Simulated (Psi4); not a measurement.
# r2SCAN/6-311+G(d,p) (sweep point 7) run of [CF3]+ (SMILES F[C+](F)F), part 2 of 2

Psi4 1.11. The steps go on from the part before.

## 3. Doublet [CF3]2+

Contents of calc.inp:

```
memory 1.6 GB

molecule geom {
  2 2
  F      1.32016267    -0.21656261     1.89993065
  C      0.00000000     0.00000000     0.00000000
  F     -1.15178807    -1.83945941    -0.83034566
  F     -0.16818563     2.05602202    -1.06958499
  units bohr
  symmetry c1
}

set globals {
  basis 6-311+G**
  reference uks
  puream true
  scf_type pk
  dft_radial_points 150
  dft_spherical_points 974
  maxiter 150
}

e, wfn = energy('r2scan', return_wfn=True)
```

The run is started by

```console
$ psi4 calc.inp calc.out -n 1
```

calc.out:

```text
Psi4 1.11 release

   => Loading Basis Set <=

    Name: 6-311+G**
    Role: ORBITAL
    Keyword: BASIS

         ---------------------------------------------------------
                                   SCF
                              UKS Reference
                        1 Threads,   1525 MiB Core
         ---------------------------------------------------------

  ==> Geometry <==

    Molecular point group: c1
    Full point group: C1

    Geometry (in Bohr), charge = 2, multiplicity = 2:

       Center              X                  Y                   Z               Mass
    ------------   -----------------  -----------------  -----------------  -----------------
         F            1.320110635543    -0.216562610000     1.899930650000    18.998403162730
         C           -0.000052034457     0.000000000000     0.000000000000    12.000000000000
         F           -1.151840104457    -1.839459410000    -0.830345660000    18.998403162730
         F           -0.168237664457     2.056022020000    -1.069584990000    18.998403162730

  Running in c1 symmetry.

  Rotational constants: A =      0.39125  B =      0.39120  C =      0.19561 [cm^-1]
  Rotational constants: A =  11729.33358  B =  11727.96028  C =   5864.32345 [MHz]
  Nuclear repulsion =  130.092792062565593

  Charge       = 2
  Multiplicity = 2
  Electrons    = 31
  Nalpha       = 16
  Nbeta        = 15

  ==> Algorithm <==

  SCF Algorithm Type is PK.
  DIIS enabled.
  MOM disabled.
  Fractional occupation disabled.
  Guess Type is SAD.
  Energy threshold   = 1.00e-06
  Density threshold  = 1.00e-06
  Integral threshold = 1.00e-12

  ==> Primary Basis <==

  Basis Set: 6-311+G**
    Blend: 6-311+G**
    Number of shells: 40
    Number of basis functions: 88
    Number of Cartesian functions: 92
    Spherical Harmonics?: true
    Max angular momentum: 2

  ==> DFT Potential <==

   => LibXC <=

    Version 7.1.2

   => Composite Functional: R2SCAN <=

    r2SCAN Meta-GGA XC Functional  (0.1021/acs.jpclett.0c02405)

    Deriv               =              1
    GGA                 =           TRUE
    Meta                =           TRUE

    Exchange Hybrid     =          FALSE
    MP2 Hybrid          =          FALSE

   => Exchange Functionals <=

    1.0000   XC_MGGA_X_R2SCAN

   => Correlation Functionals <=

    1.0000   XC_MGGA_C_R2SCAN

   => LibXC Density Thresholds  <==

    XC_MGGA_C_R2SCAN:  1.00E-15
    XC_MGGA_X_R2SCAN:  1.00E-11

   => Molecular Quadrature <=

    Radial Scheme          =       TREUTLER
    Pruning Scheme         =           NONE
    Nuclear Scheme         =       TREUTLER

    Blocking Scheme        =         OCTREE
    BS radius alpha        =              1
    Pruning alpha          =              1
    Radial Points          =            150
    Spherical Points       =            974
    Total Points           =         566230
    Total Blocks           =           3993
    Max Points             =            256
    Max Functions          =             88
    Weights Tolerance      =       1.00E-15

  ==> Integral Setup <==

  Using in-core PK algorithm.
   Calculation information:
      Number of atoms:                   4
      Number of AO shells:              40
      Number of primitives:             76
      Number of atomic orbitals:        92
      Number of basis functions:        88

      Integral cutoff                 1.00e-12
      Number of threads:                 1

  Performing in-core PK
  Using 15338972 doubles for integral storage.
  We computed 312444 shell quartets total.
  Whereas there are 336610 unique shell quartets.

  ==> DiskJK: Disk-Based J/K Matrices <==

    J tasked:                  Yes
    K tasked:                   No
    wK tasked:                  No
    Memory [MiB]:              457
    Schwarz Cutoff:          1E-12

  Cached 20.0% of DFT collocation blocks in 0.592 [GiB].

  Minimum eigenvalue in the overlap matrix is 2.3093280869E-03.
  Reciprocal condition number of the overlap matrix is 3.4516949430E-04.
    Using symmetric orthogonalization.

  ==> Pre-Iterations <==

  SCF Guess: Superposition of Atomic Densities via on-the-fly atomic UHF (no occupation information).

   -------------------------
    Irrep   Nso     Nmo
   -------------------------
     A         88      88
   -------------------------
    Total      88      88
   -------------------------

  ==> Iterations <==

                        Total Energy        Delta E     RMS |[F,P]|

   @UKS iter SAD:  -337.66312100681398   -3.37663e+02   0.00000e+00
   @UKS iter   1:  -336.24288627375518    1.42023e+00   3.35956e-03 ADIIS/DIIS
   @UKS iter   2:  -336.25516316101670   -1.22769e-02   3.28149e-03 ADIIS/DIIS
   @UKS iter   3:  -336.28055375193560   -2.53906e-02   1.38143e-03 ADIIS/DIIS
   @UKS iter   4:  -336.28464075949319   -4.08701e-03   1.23743e-04 ADIIS/DIIS
   @UKS iter   5:  -336.28467173525189   -3.09758e-05   4.06757e-05 DIIS
   @UKS iter   6:  -336.28458200132735    8.97339e-05   1.80437e-04 ADIIS/DIIS
   @UKS iter   7:  -336.28467831149817   -9.63102e-05   4.88152e-06 DIIS
   @UKS iter   8:  -336.28467840367813   -9.21800e-08   6.65921e-06 DIIS
   @UKS iter   9:  -336.28467849673336   -9.30552e-08   3.68375e-06 DIIS
   @UKS iter  10:  -336.28467854081896   -4.40856e-08   1.61235e-07 DIIS
  Energy and wave function converged.

  ==> Post-Iterations <==

   Electrons on quadrature grid:
      Nalpha   =   16.0000000079 ; deviation = 7.912e-09
      Nbeta    =   15.0000000061 ; deviation = 6.085e-09
      Ntotal   =   31.0000000140 ; deviation = 1.400e-08

   @Spin Contamination Metric:   4.087273001E-03
   @S^2 Expected:                7.500000000E-01
   @S^2 Observed:                7.540872730E-01
   @S   Expected:                5.000000000E-01
   @S   Observed:                5.000000000E-01

    Orbital Energies [Eh]
    ---------------------

    Alpha Occupied:

       1A    -25.339908     2A    -25.339903     3A    -25.339898
       4A    -11.075344     5A     -2.092774     6A     -2.007128
       7A     -2.007126     8A     -1.386072     9A     -1.326901
      10A     -1.326898    11A     -1.274452    12A     -1.195496
      13A     -1.195486    14A     -1.156304    15A     -1.156300
      16A     -1.153357

    Alpha Virtual:

      17A     -0.776692    18A     -0.600043    19A     -0.407120
      20A     -0.407093    21A     -0.343182    22A     -0.304093
      23A     -0.283322    24A     -0.283321    25A     -0.167791
      26A     -0.167789    27A     -0.161606    28A     -0.157531
      29A     -0.157529    30A     -0.105035    31A     -0.070844
      32A     -0.056944    33A     -0.056943    34A     -0.044591
      35A     -0.012312    36A     -0.012308    37A      0.083564
      38A      0.209953    39A      0.209958    40A      0.221896
      41A      0.515242    42A      0.515254    43A      0.632829
      44A      0.760204    45A      0.760212    46A      0.795737
      47A      0.801382    48A      0.801405    49A      0.807741
      50A      0.813233    51A      0.813243    52A      1.014119
      53A      1.087593    54A      1.087650    55A      1.197460
      56A      1.197474    57A      1.236120    58A      1.904384
      59A      2.469065    60A      2.469080    61A      2.910135
      62A      2.956383    63A      2.957281    64A      2.957288
      65A      2.977079    66A      2.977080    67A      3.019977
      68A      3.280390    69A      3.409632    70A      3.409665
      71A      3.630870    72A      3.630962    73A      3.710894
      74A      4.250139    75A      4.250159    76A      5.548492
      77A      5.548492    78A      5.592770    79A      5.610648
      80A      5.630473    81A      5.630479    82A      5.678280
      83A      6.314484    84A      6.314525    85A     22.960937
      86A     66.022910    87A     66.070341    88A     66.070348

    Beta Occupied:

       1A    -25.325732     2A    -25.325728     3A    -25.325723
       4A    -11.076768     5A     -2.072388     6A     -1.980469
       7A     -1.980467     8A     -1.373368     9A     -1.307425
      10A     -1.307424    11A     -1.267925    12A     -1.142268
      13A     -1.142265    14A     -1.139860    15A     -1.139848

    Beta Virtual:

      16A     -1.078732    17A     -0.775819    18A     -0.593432
      19A     -0.396277    20A     -0.396250    21A     -0.342811
      22A     -0.303671    23A     -0.283115    24A     -0.283114
      25A     -0.163549    26A     -0.163547    27A     -0.160196
      28A     -0.154540    29A     -0.154538    30A     -0.103318
      31A     -0.070131    32A     -0.055011    33A     -0.055009
      34A     -0.043207    35A     -0.010223    36A     -0.010219
      37A      0.084834    38A      0.211890    39A      0.211895
      40A      0.221421    41A      0.515155    42A      0.515167
      43A      0.636748    44A      0.763580    45A      0.763586
      46A      0.800389    47A      0.814460    48A      0.814466
      49A      0.837276    50A      0.837295    51A      0.846609
      52A      1.015267    53A      1.095697    54A      1.095752
      55A      1.219142    56A      1.219155    57A      1.249684
      58A      1.904244    59A      2.478903    60A      2.478922
      61A      2.958665    62A      3.000707    63A      3.000712
      64A      3.003723    65A      3.021106    66A      3.021108
      67A      3.074253    68A      3.290122    69A      3.423207
      70A      3.423240    71A      3.675009    72A      3.675106
      73A      3.729347    74A      4.272105    75A      4.272126
      76A      5.562232    77A      5.562232    78A      5.606319
      79A      5.683298    80A      5.692701    81A      5.702399
      82A      5.702411    83A      6.332862    84A      6.332904
      85A     22.960978    86A     66.023623    87A     66.071052
      88A     66.071060

    Final Occupation by Irrep:
              A
    DOCC [    15 ]
    SOCC [     1 ]
    NA   [    16 ]
    NB   [    15 ]

  @UKS Final Energy:  -336.28467854081896

   => Energetics <=

    Nuclear Repulsion Energy =            130.0927920625655929
    One-Electron Energy =                -702.3379475646027004
    Two-Electron Energy =                 271.7719485498524818
    DFT Exchange-Correlation Energy =     -35.8114715886343831
    Empirical Dispersion Energy =           0.0000000000000000
    VV10 Nonlocal Energy =                  0.0000000000000000
    Total Energy =                       -336.2846785408189589

  UHF NO Occupations:
  HONO-2 :   14  A 1.9992440
  HONO-1 :   15  A 1.9992438
  HONO-0 :   16  A 1.0000000
  LUNO+0 :   17  A 0.0007562
  LUNO+1 :   18  A 0.0007560
  LUNO+2 :   19  A 0.0002550
  LUNO+3 :   20  A 0.0000792

Computation Completed

Properties will be evaluated at   0.000000,   0.000000,   0.000000 [a0]

Properties computed using the SCF density matrix

 Multipole Moments:

 ------------------------------------------------------------------------------------
     Multipole            Electronic (a.u.)      Nuclear  (a.u.)        Total (a.u.)
 ------------------------------------------------------------------------------------

 L = 1.  Multiply by 2.5417464519 to convert [e a0] to [Debye]
 Dipole X            :         -0.0000222           -0.0000164           -0.0000386
 Dipole Y            :         -0.0000002            0.0000000           -0.0000002
 Dipole Z            :          0.0000154            0.0000000            0.0000154
 Magnitude           :                                                    0.0000415

 ------------------------------------------------------------------------------------

	total time  =        125 seconds =       2.08 minutes

    Psi4 run time: 0:02:05.35
```

It took 2.1 min on 1 thread of Intel Xeon Platinum 8259CL at 2.50GHz (Skylake/Cascade Lake), shared host; peak memory 0.98 GiB.

## 4. Results

What follows sums up all 2 parts.

Level: r2SCAN/6-311+G** (sweep point 7).

| quantity | value |
| --- | --- |
| singlet [CF3]+: total energy | -337.19434 Eh |
| singlet [CF3]+: HOMO energy | -20.14 eV |
| singlet [CF3]+: LUMO energy | -11.51 eV |
| singlet [CF3]+: HOMO–LUMO gap | 8.64 eV |
| doublet [CF3]2+: total energy | -336.28468 Eh |
| doublet [CF3]2+: HOMO energy (highest over α and β) | -31.02 eV |
| doublet [CF3]2+: LUMO energy (lowest over α and β) | -29.35 eV |
| doublet [CF3]2+: ⟨S²⟩ | 0.754 |
| vertical ionisation energy (to the doublet dication) | 24.753 eV |

**Reading.** Removing an electron at fixed nuclei costs 24.75 eV (2388 kJ/mol). The negative HOMO energy of the first species, 20.14 eV, lies 4.61 eV below that difference.
